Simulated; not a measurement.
## Molecular dynamics of FH₅SSi

Input:

```yaml
crystal:
  periodic: [false, false, false]
  atoms:
    - { symbol: Si, position_ang: [-0.164165, -0.054522, -0.141237] }
    - { symbol: H, position_ang: [-0.146093, 0.265681, 1.548649] }
    - { symbol: H, position_ang: [1.152648, -0.721598, 0.121482] }
    - { symbol: H, position_ang: [-0.116309, 1.386411, -0.499635] }
    - { symbol: F, position_ang: [-0.664131, -0.992412, -1.38637] }
    - { symbol: S, position_ang: [-2.596102, 0.083177, 0.695056] }
    - { symbol: H, position_ang: [-2.716492, -1.217435, 1.088727] }
    - { symbol: H, position_ang: [-1.184854, 0.271899, 1.52103] }
basis:
  gaussian: { orbitals: "6-31G*" }
hamiltonian:
  xc: blyp
md:
  timestep: 0.5
  n_steps: 200
  ensemble: nve
  temperature: 100.0
  initial_velocities: maxwell_boltzmann
  seed: 10283
```

Command:

```bash
$ dft run input.yaml --threads 1 --pin off --max-ram 2048MiB --backend cpu --events-out ev --progress --plain --runs-dir out
```

It starts at the highest image of a converged band. Of that band: Neighbouring images differ by up to 2.3 eV, so the band resolves the path poorly. A vibrational analysis at the climbing image gives one clearly imaginary mode, 1234i cm⁻¹: a first-order saddle point.

Output, in part (one step line in 3, the closing report, with atoms numbered from 0):

```
md step     0: t =     0.00 fs  T =   100.0 K  F+E_penalty+E_count = -21508.36850597 eV  E_kin = 0.077556 eV  conserved = -21508.29094997 eV  (24 SCF iters)
md step     3: t =     1.50 fs  T =    91.2 K  F+E_penalty+E_count = -21508.36159886 eV  E_kin = 0.070703 eV  conserved = -21508.29089630 eV  (29 SCF iters)
md step     6: t =     3.00 fs  T =    73.5 K  F+E_penalty+E_count = -21508.34780733 eV  E_kin = 0.057014 eV  conserved = -21508.29079288 eV  (30 SCF iters)
md step     9: t =     4.50 fs  T =    64.1 K  F+E_penalty+E_count = -21508.34049600 eV  E_kin = 0.049742 eV  conserved = -21508.29075364 eV  (22 SCF iters)
md step    12: t =     6.00 fs  T =    70.2 K  F+E_penalty+E_count = -21508.34520730 eV  E_kin = 0.054423 eV  conserved = -21508.29078460 eV  (22 SCF iters)
md step    15: t =     7.50 fs  T =    87.6 K  F+E_penalty+E_count = -21508.35873435 eV  E_kin = 0.067947 eV  conserved = -21508.29078764 eV  (28 SCF iters)
md step    18: t =     9.00 fs  T =   116.7 K  F+E_penalty+E_count = -21508.38119218 eV  E_kin = 0.090476 eV  conserved = -21508.29071615 eV  (25 SCF iters)
md step    21: t =    10.50 fs  T =   170.1 K  F+E_penalty+E_count = -21508.42253860 eV  E_kin = 0.131913 eV  conserved = -21508.29062582 eV  (28 SCF iters)
md step    24: t =    12.00 fs  T =   264.2 K  F+E_penalty+E_count = -21508.49558139 eV  E_kin = 0.204906 eV  conserved = -21508.29067581 eV  (28 SCF iters)
md step    27: t =    13.50 fs  T =   392.3 K  F+E_penalty+E_count = -21508.59535607 eV  E_kin = 0.304216 eV  conserved = -21508.29113989 eV  (27 SCF iters)
md step    30: t =    15.00 fs  T =   492.1 K  F+E_penalty+E_count = -21508.67330394 eV  E_kin = 0.381617 eV  conserved = -21508.29168732 eV  (26 SCF iters)
md step    33: t =    16.50 fs  T =   528.7 K  F+E_penalty+E_count = -21508.70069484 eV  E_kin = 0.410028 eV  conserved = -21508.29066703 eV  (26 SCF iters)
md step    36: t =    18.00 fs  T =   669.0 K  F+E_penalty+E_count = -21508.80931500 eV  E_kin = 0.518857 eV  conserved = -21508.29045756 eV  (25 SCF iters)
md step    39: t =    19.50 fs  T =   938.4 K  F+E_penalty+E_count = -21509.01973851 eV  E_kin = 0.727811 eV  conserved = -21508.29192800 eV  (26 SCF iters)
md step    42: t =    21.00 fs  T =  1132.8 K  F+E_penalty+E_count = -21509.17037418 eV  E_kin = 0.878572 eV  conserved = -21508.29180258 eV  (27 SCF iters)
md step    45: t =    22.50 fs  T =  1243.5 K  F+E_penalty+E_count = -21509.25574475 eV  E_kin = 0.964432 eV  conserved = -21508.29131279 eV  (27 SCF iters)
md step    48: t =    24.00 fs  T =  1354.8 K  F+E_penalty+E_count = -21509.34179639 eV  E_kin = 1.050767 eV  conserved = -21508.29102970 eV  (27 SCF iters)
md step    51: t =    25.50 fs  T =  1521.0 K  F+E_penalty+E_count = -21509.47066101 eV  E_kin = 1.179635 eV  conserved = -21508.29102557 eV  (26 SCF iters)
md step    54: t =    27.00 fs  T =  1737.7 K  F+E_penalty+E_count = -21509.63918855 eV  E_kin = 1.347707 eV  conserved = -21508.29148114 eV  (27 SCF iters)
md step    57: t =    28.50 fs  T =  1923.0 K  F+E_penalty+E_count = -21509.78318451 eV  E_kin = 1.491370 eV  conserved = -21508.29181461 eV  (26 SCF iters)
md step    60: t =    30.00 fs  T =  2020.9 K  F+E_penalty+E_count = -21509.85826223 eV  E_kin = 1.567295 eV  conserved = -21508.29096739 eV  (26 SCF iters)
md step    63: t =    31.50 fs  T =  2125.2 K  F+E_penalty+E_count = -21509.93917362 eV  E_kin = 1.648244 eV  conserved = -21508.29092997 eV  (25 SCF iters)
md step    66: t =    33.00 fs  T =  2227.7 K  F+E_penalty+E_count = -21510.01979231 eV  E_kin = 1.727738 eV  conserved = -21508.29205449 eV  (26 SCF iters)
md step    69: t =    34.50 fs  T =  2193.8 K  F+E_penalty+E_count = -21509.99300370 eV  E_kin = 1.701388 eV  conserved = -21508.29161527 eV  (25 SCF iters)
md step    72: t =    36.00 fs  T =  2094.6 K  F+E_penalty+E_count = -21509.91525793 eV  E_kin = 1.624469 eV  conserved = -21508.29078919 eV  (26 SCF iters)
md step    75: t =    37.50 fs  T =  2070.3 K  F+E_penalty+E_count = -21509.89645834 eV  E_kin = 1.605668 eV  conserved = -21508.29079023 eV  (25 SCF iters)
md step    78: t =    39.00 fs  T =  2135.9 K  F+E_penalty+E_count = -21509.94768355 eV  E_kin = 1.656546 eV  conserved = -21508.29113789 eV  (26 SCF iters)
md step    81: t =    40.50 fs  T =  2230.2 K  F+E_penalty+E_count = -21510.02118897 eV  E_kin = 1.729655 eV  conserved = -21508.29153446 eV  (27 SCF iters)
md step    84: t =    42.00 fs  T =  2274.8 K  F+E_penalty+E_count = -21510.05605387 eV  E_kin = 1.764273 eV  conserved = -21508.29178134 eV  (27 SCF iters)
md step    87: t =    43.50 fs  T =  2231.4 K  F+E_penalty+E_count = -21510.02154392 eV  E_kin = 1.730596 eV  conserved = -21508.29094789 eV  (25 SCF iters)
md step    90: t =    45.00 fs  T =  2212.6 K  F+E_penalty+E_count = -21510.00637928 eV  E_kin = 1.715992 eV  conserved = -21508.29038694 eV  (25 SCF iters)
md step    93: t =    46.50 fs  T =  2279.9 K  F+E_penalty+E_count = -21510.05983776 eV  E_kin = 1.768216 eV  conserved = -21508.29162181 eV  (26 SCF iters)
md step    96: t =    48.00 fs  T =  2275.6 K  F+E_penalty+E_count = -21510.05671295 eV  E_kin = 1.764867 eV  conserved = -21508.29184590 eV  (27 SCF iters)
md step    99: t =    49.50 fs  T =  2169.5 K  F+E_penalty+E_count = -21509.97348390 eV  E_kin = 1.682541 eV  conserved = -21508.29094331 eV  (27 SCF iters)
md step   102: t =    51.00 fs  T =  2107.1 K  F+E_penalty+E_count = -21509.92458398 eV  E_kin = 1.634170 eV  conserved = -21508.29041390 eV  (26 SCF iters)
md step   105: t =    52.50 fs  T =  2179.4 K  F+E_penalty+E_count = -21509.98106920 eV  E_kin = 1.690253 eV  conserved = -21508.29081632 eV  (26 SCF iters)
md step   108: t =    54.00 fs  T =  2322.7 K  F+E_penalty+E_count = -21510.09300406 eV  E_kin = 1.801384 eV  conserved = -21508.29162025 eV  (27 SCF iters)
md step   111: t =    55.50 fs  T =  2398.0 K  F+E_penalty+E_count = -21510.15190949 eV  E_kin = 1.859800 eV  conserved = -21508.29210910 eV  (27 SCF iters)
md step   114: t =    57.00 fs  T =  2333.3 K  F+E_penalty+E_count = -21510.10081192 eV  E_kin = 1.809643 eV  conserved = -21508.29116865 eV  (26 SCF iters)
md step   117: t =    58.50 fs  T =  2275.5 K  F+E_penalty+E_count = -21510.05487958 eV  E_kin = 1.764789 eV  conserved = -21508.29009090 eV  (26 SCF iters)
md step   120: t =    60.00 fs  T =  2364.0 K  F+E_penalty+E_count = -21510.12480520 eV  E_kin = 1.833419 eV  conserved = -21508.29138639 eV  (27 SCF iters)
md step   123: t =    61.50 fs  T =  2431.1 K  F+E_penalty+E_count = -21510.17745855 eV  E_kin = 1.885465 eV  conserved = -21508.29199321 eV  (27 SCF iters)
md step   126: t =    63.00 fs  T =  2372.4 K  F+E_penalty+E_count = -21510.13140423 eV  E_kin = 1.839949 eV  conserved = -21508.29145551 eV  (27 SCF iters)
md step   129: t =    64.50 fs  T =  2269.9 K  F+E_penalty+E_count = -21510.05125265 eV  E_kin = 1.760446 eV  conserved = -21508.29080701 eV  (27 SCF iters)
md step   132: t =    66.00 fs  T =  2237.0 K  F+E_penalty+E_count = -21510.02544382 eV  E_kin = 1.734917 eV  conserved = -21508.29052640 eV  (27 SCF iters)
md step   135: t =    67.50 fs  T =  2312.4 K  F+E_penalty+E_count = -21510.08460698 eV  E_kin = 1.793412 eV  conserved = -21508.29119465 eV  (27 SCF iters)
md step   138: t =    69.00 fs  T =  2382.6 K  F+E_penalty+E_count = -21510.13996745 eV  E_kin = 1.847843 eV  conserved = -21508.29212456 eV  (26 SCF iters)
md step   141: t =    70.50 fs  T =  2315.1 K  F+E_penalty+E_count = -21510.08682240 eV  E_kin = 1.795497 eV  conserved = -21508.29132554 eV  (27 SCF iters)
md step   144: t =    72.00 fs  T =  2232.6 K  F+E_penalty+E_count = -21510.02171640 eV  E_kin = 1.731511 eV  conserved = -21508.29020498 eV  (25 SCF iters)
md step   147: t =    73.50 fs  T =  2287.4 K  F+E_penalty+E_count = -21510.06532743 eV  E_kin = 1.774050 eV  conserved = -21508.29127736 eV  (26 SCF iters)
md step   150: t =    75.00 fs  T =  2349.3 K  F+E_penalty+E_count = -21510.11362952 eV  E_kin = 1.822027 eV  conserved = -21508.29160260 eV  (27 SCF iters)
md step   153: t =    76.50 fs  T =  2354.5 K  F+E_penalty+E_count = -21510.11722353 eV  E_kin = 1.826093 eV  conserved = -21508.29113085 eV  (27 SCF iters)
md step   156: t =    78.00 fs  T =  2370.5 K  F+E_penalty+E_count = -21510.12942684 eV  E_kin = 1.838503 eV  conserved = -21508.29092337 eV  (27 SCF iters)
md step   159: t =    79.50 fs  T =  2437.7 K  F+E_penalty+E_count = -21510.18153379 eV  E_kin = 1.890578 eV  conserved = -21508.29095603 eV  (26 SCF iters)
md step   162: t =    81.00 fs  T =  2547.3 K  F+E_penalty+E_count = -21510.26685261 eV  E_kin = 1.975580 eV  conserved = -21508.29127252 eV  (26 SCF iters)
md step   165: t =    82.50 fs  T =  2635.1 K  F+E_penalty+E_count = -21510.33554016 eV  E_kin = 2.043670 eV  conserved = -21508.29187018 eV  (27 SCF iters)
md step   168: t =    84.00 fs  T =  2619.8 K  F+E_penalty+E_count = -21510.32304806 eV  E_kin = 2.031791 eV  conserved = -21508.29125701 eV  (26 SCF iters)
md step   171: t =    85.50 fs  T =  2591.3 K  F+E_penalty+E_count = -21510.30038822 eV  E_kin = 2.009698 eV  conserved = -21508.29068994 eV  (25 SCF iters)
md step   174: t =    87.00 fs  T =  2616.3 K  F+E_penalty+E_count = -21510.32091008 eV  E_kin = 2.029121 eV  conserved = -21508.29178920 eV  (27 SCF iters)
md step   177: t =    88.50 fs  T =  2557.7 K  F+E_penalty+E_count = -21510.27525802 eV  E_kin = 1.983671 eV  conserved = -21508.29158713 eV  (26 SCF iters)
md step   180: t =    90.00 fs  T =  2434.6 K  F+E_penalty+E_count = -21510.17899858 eV  E_kin = 1.888213 eV  conserved = -21508.29078555 eV  (27 SCF iters)
md step   183: t =    91.50 fs  T =  2375.2 K  F+E_penalty+E_count = -21510.13267246 eV  E_kin = 1.842100 eV  conserved = -21508.29057200 eV  (27 SCF iters)
md step   186: t =    93.00 fs  T =  2420.1 K  F+E_penalty+E_count = -21510.16788497 eV  E_kin = 1.876911 eV  conserved = -21508.29097385 eV  (27 SCF iters)
md step   189: t =    94.50 fs  T =  2499.6 K  F+E_penalty+E_count = -21510.23022522 eV  E_kin = 1.938582 eV  conserved = -21508.29164338 eV  (27 SCF iters)
md step   192: t =    96.00 fs  T =  2503.3 K  F+E_penalty+E_count = -21510.23318818 eV  E_kin = 1.941427 eV  conserved = -21508.29176145 eV  (26 SCF iters)
md step   195: t =    97.50 fs  T =  2431.1 K  F+E_penalty+E_count = -21510.17599233 eV  E_kin = 1.885465 eV  conserved = -21508.29052716 eV  (25 SCF iters)
md step   198: t =    99.00 fs  T =  2463.3 K  F+E_penalty+E_count = -21510.20101571 eV  E_kin = 1.910408 eV  conserved = -21508.29060806 eV  (24 SCF iters)
md step   200: t =   100.00 fs  T =  2549.0 K  F+E_penalty+E_count = -21510.26864730 eV  E_kin = 1.976884 eV  conserved = -21508.29176334 eV  (25 SCF iters)
Total energy: -21510.26901779 eV, -790.4878062200 hartree
Atom 0 at     0.955585    -0.164242    -0.792513 Å, force    -0.477226    -0.693505     0.073222 eV/Å
Atom 1 at     1.703311    -1.194898    -1.563785 Å, force     0.141984     0.000228    -0.074321 eV/Å
Atom 2 at     0.992154     1.120582    -1.571917 Å, force    -0.259286    -0.083639     0.165913 eV/Å
Atom 3 at     1.558957    -0.009637     0.556398 Å, force     0.147402     0.194137     0.083888 eV/Å
Atom 4 at    -0.554475    -0.796109    -0.537775 Å, force     0.472388     0.596275    -0.218558 eV/Å
Atom 5 at    -3.695552     0.039254     0.910390 Å, force     0.257848    -0.993469     0.430107 eV/Å
Atom 6 at    -2.398349    -0.359166     1.126512 Å, force    -0.381420    -0.383482     0.029837 eV/Å
Atom 7 at    -3.163915     1.182250     0.536142 Å, force     0.098310     1.363454    -0.490087 eV/Å
Dipole moment:     0.546425     0.243702    -0.099834 e Å
```

The run went to its last step. The conserved energy stayed within 0.15 meV per atom of its start (net change -0.1 meV per atom), so the integration is sound. The kinetic energy rose, since the run started high on the potential surface and went downhill. It ends in pieces (FH3Si + H2S), so much of that is their flight and rotation, not heat. A run of 0.1 ps of so small a system gives no equilibrium averages. The orbitals stay closed-shell, which can raise the energy where a bond breaks towards radicals; this wasn't checked here.

Between its relaxed ends the band would form Si1–S6, H2–H8 and break Si1–H2, S6–H8. These pairs go: Si1–S6 2.58 → 4.96 Å, H2–H8 1.04 → 5.81 Å, Si1–H2 1.72 → 1.49 Å, S6–H8 1.65 → 1.31 Å. In the last frame they stand as before the step (other bonds may differ from the relaxed reactants and products). It ends as FH3Si + H2S. Pairs count as bonded within 1.25 times the sum of covalent radii (0.12 Å more for H–H).

Last frame:

```xyz
8
Properties=species:S:1:pos:R:3
Si 0.956 -0.164 -0.792
H 1.703 -1.195 -1.564
H 0.992 1.121 -1.572
H 1.559 -0.010 0.556
F -0.554 -0.796 -0.538
S -3.696 0.039 0.910
H -2.398 -0.359 1.127
H -3.164 1.182 0.536
```

The run took 5.7 min on 1 thread of Arm Neoverse V1, with other jobs on the host, peak memory 0.1 GiB.
